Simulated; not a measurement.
Reactions of C4H6O2 (`CC1(C=O)CO1`).

Gas-phase electronic energies from the program, PBE0-D4/def2-TZVP geometries. CCSD(T)/CBS adds triple-zeta CCSD(T) − MP2 to the extrapolated MP2 energy (def2 sets, frozen cores). This one scheme is used for every species. Triplets are unrestricted, without spin–orbit coupling. One conformer a species, not always the lowest.

Problem. Order these by ΔE at CCSD(T)/CBS, lowest first. (Estimate.)
A. `CC1(C=O)CO1` → `C=CCOC=O`
B. `CC1(C=O)CO1` + `NCF` → `O=CNCF` + `CC1CO1`
C. `CC1(C=O)CO1` → `O=C1CCCO1`
D. `CC1(C=O)CO1` → `O=CC1CO1` + `[CH2]` (triplet)
E. `CC1(C=O)CO1` → `C=CC(=O)OC`
F. `CC1(C=O)CO1` → `C=C=C(O)CO`

Solution. C (-166.3 kJ/mol), E (-95.3 kJ/mol), A (-71.5 kJ/mol), B (-26.5 kJ/mol), F (+55.2 kJ/mol), D (+459.8 kJ/mol).

Largest T1 diagnostic: 0.015, for `C=CC(=O)OC`.

Wall-clock times of runs on species here: PBE0-D4/def2-TZVP vibrational analysis (8 runs), 1.9 s to 5.1 min each. They ran on 2 to 4 threads of various AMD EPYC and Arm Neoverse processors (where recorded). Some shared hosts; development build.
